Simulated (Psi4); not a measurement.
# CCSD/6-311G(d,p) (sweep point 6) run of C2H4Si (ethynylsilane)

Aim: the vertical singlet–triplet gap of C2H4Si (ethynylsilane) at CCSD/6-311G** (sweep point 6), from 2 runs. 

The results are computed with Psi4 1.11.

### 1 Starting point

C2H4Si has 7 atoms, charge 0, and is taken as a singlet. SMILES: `C#C[SiH3]`. The shape is that of a PBE0-D4/def2-TZVP optimisation.

Bond lengths: C1–C2 1.206 Å, C2–Si3 1.823 Å, C1–H4 1.066 Å, Si3–H5 1.483 Å, Si3–H6 1.483 Å, Si3–H7 1.483 Å. Angles: C1–C2–Si3 180.0°, C2–C1–H4 180.0°, C2–Si3–H5 109.3°, C2–Si3–H6 109.3°, C2–Si3–H7 109.3°, H5–Si3–H6 109.6°, H5–Si3–H7 109.6°, H6–Si3–H7 109.6°.

### 2 The energy at CCSD/6-311G(d,p) (sweep point 6)

c2h4si.in

```
memory 1600 mb

molecule system {
  0 1
  C     -0.580700    -1.871400     0.172200
  C     -0.218500    -0.726500     0.062400
  Si     0.329800     1.004300    -0.103800
  H     -0.901000    -2.883500     0.269300
  H     -0.094500     1.528300    -1.425000
  H     -0.281700     1.818100     0.974900
  H      1.807900     1.062900     0.004400
  symmetry c1
}

set basis 6-311G**
set puream true
set scf_type pk
set num_frozen_docc 7

result, w = energy("ccsd", return_wfn=True)
print_variables()
```

Started as:

```sh
$ psi4 -n 1 c2h4si.in c2h4si.out
```

c2h4si.out:

```text
[...]
  Running in c1 symmetry.
[...]
  Nuclear repulsion =   83.047890735857266
[...]
  Multiplicity = 1
[...]
  Nalpha       = 15
  Nbeta        = 15
[...]
    Number of basis functions: 86
[...]
   @RHF iter   1:  -366.89334423747914   -9.51877e-01   3.70693e-03 ADIIS/DIIS
[...]
   @RHF iter  10:  -366.95915411364831   -1.02318e-11   4.00519e-09 DIIS
[...]
    Orbital Energies [Eh]
    ---------------------
    Doubly Occupied:
       1A    -68.793532     2A    -11.243373     3A    -11.220835
       4A     -6.139652     5A     -4.247181     6A     -4.246516
       7A     -4.246516     8A     -1.028584     9A     -0.782034
      10A     -0.713879    11A     -0.557794    12A     -0.499795
      13A     -0.499774    14A     -0.403018    15A     -0.403016
[...]
  @RHF Final Energy:  -366.95915411364831
   => Energetics <=
    Nuclear Repulsion Energy =             83.0478907358572656
    One-Electron Energy =                -669.9630966483505290
    Two-Electron Energy =                 219.9560517988450101
    Total Energy =                       -366.9591541136483102
[...]
 Multipole Moments:
 ------------------------------------------------------------------------------------
     Multipole            Electronic (a.u.)      Nuclear  (a.u.)        Total (a.u.)
 ------------------------------------------------------------------------------------
 L = 1.  Multiply by 2.5417464519 to convert [e a0] to [Debye]
 Dipole X            :         -0.5511782            0.4931733           -0.0580049
 Dipole Y            :         -1.7398932            1.5559807           -0.1839126
 Dipole Z            :          0.1673992           -0.1496803            0.0177189
 Magnitude           :                                                    0.1936552
[...]
      * MP2 total energy                      = -367.328492814318622
[...]
      * CCSD total energy                     = -367.360812278102514
[...]
```

It took 8.4 s on 1 thread of Intel Xeon 6975P-C (Granite Rapids), shared host; peak memory 0.57 GiB.

### 3 The triplet at the same level

input.dat

```
memory 1600 mb

molecule molecule1 {
  0 3
  C     -0.580700    -1.871400     0.172200
  C     -0.218500    -0.726500     0.062400
  Si     0.329800     1.004300    -0.103800
  H     -0.901000    -2.883500     0.269300
  H     -0.094500     1.528300    -1.425000
  H     -0.281700     1.818100     0.974900
  H      1.807900     1.062900     0.004400
  symmetry c1
}

set globals {
  basis           6-311G**
  reference       uhf
  puream          true
  scf_type        pk
  num_frozen_docc 7
  maxiter         150
}

e, wfn = energy("ccsd", return_wfn=True)
```

Started as:

```sh
$ psi4 -n 1 input.dat output.dat
```

output.dat:

```text
[...]
  Running in c1 symmetry.
[...]
  Nuclear repulsion =   83.047890735857266
[...]
  Multiplicity = 3
[...]
  Nalpha       = 16
  Nbeta        = 14
[...]
    Number of basis functions: 86
[...]
   @UHF iter   1:  -366.55961098160071   -6.18144e-01   5.02381e-03 DIIS/ADIIS
[...]
   @UHF iter  83:  -366.79430884595456   -1.53477e-12   3.70136e-09 DIIS
[...]
   @S^2 Observed:                2.018523576E+00
[...]
    Orbital Energies [Eh]
    ---------------------
    Alpha Occupied:
       1A    -68.786130     2A    -11.255321     3A    -11.243924
       4A     -6.130739     5A     -4.238278     6A     -4.237912
       7A     -4.237704     8A     -1.106822     9A     -0.806312
      10A     -0.723945    11A     -0.578726    12A     -0.574089
      13A     -0.499695    14A     -0.484313    15A     -0.435658
      16A     -0.224530
    Alpha Virtual:
      17A      0.123411    18A      0.134825    19A      0.163473
      20A      0.166802    21A      0.185038    22A      0.192713
      23A      0.273792    24A      0.282113    25A      0.360685
[...]
  @UHF Final Energy:  -366.79430884595456
   => Energetics <=
    Nuclear Repulsion Energy =             83.0478907358572656
    One-Electron Energy =                -669.6542363043887462
    Two-Electron Energy =                 219.8120367225768348
    Total Energy =                       -366.7943088459545606
  UHF NO Occupations:
  HONO-2 :   14  A 1.9951857
  HONO-1 :   15  A 1.0000000
[...]
 Multipole Moments:
 ------------------------------------------------------------------------------------
     Multipole            Electronic (a.u.)      Nuclear  (a.u.)        Total (a.u.)
 ------------------------------------------------------------------------------------
 L = 1.  Multiply by 2.5417464519 to convert [e a0] to [Debye]
 Dipole X            :         -0.6161695            0.4931733           -0.1229962
 Dipole Y            :         -1.9173529            1.5559807           -0.3613722
 Dipole Z            :          0.1981572           -0.1496803            0.0484769
 Magnitude           :                                                    0.3847960
[...]
      * MP2 total energy                      = -367.108574768912433
[...]
      * CCSD total energy                     = -367.159116264432669
[...]
```

Wall time 30 s (1 thread of Intel Xeon 6975P-C (Granite Rapids), shared host); peak memory 0.61 GiB.

### 4 What came out

Level: CCSD/6-311G** (sweep point 6), 7 core orbitals frozen.

```
                                                           quantity          value
                                              singlet: total energy  -367.36081 Eh
                       singlet: HOMO energy (Hartree–Fock orbitals)      -10.97 eV
                       singlet: LUMO energy (Hartree–Fock orbitals)        3.57 eV
                     singlet: HOMO–LUMO gap (Hartree–Fock orbitals)       14.54 eV
               singlet: correlation energy (7 core orbitals frozen)     -401.7 mEh
                                             singlet: T1 diagnostic          0.013
                                              triplet: total energy  -367.15912 Eh
triplet: HOMO energy (Hartree–Fock orbitals) (highest over α and β)       -6.11 eV
 triplet: LUMO energy (Hartree–Fock orbitals) (lowest over α and β)        0.36 eV
               triplet: correlation energy (7 core orbitals frozen)     -364.8 mEh
                         triplet: ⟨S²⟩ of the reference determinant          2.019
                                             triplet: T1 diagnostic          0.022
                   vertical energy of the triplet above the singlet       5.488 eV
```

**Reading.** At this shape the triplet lies 5.49 eV (530 kJ/mol) above the singlet.
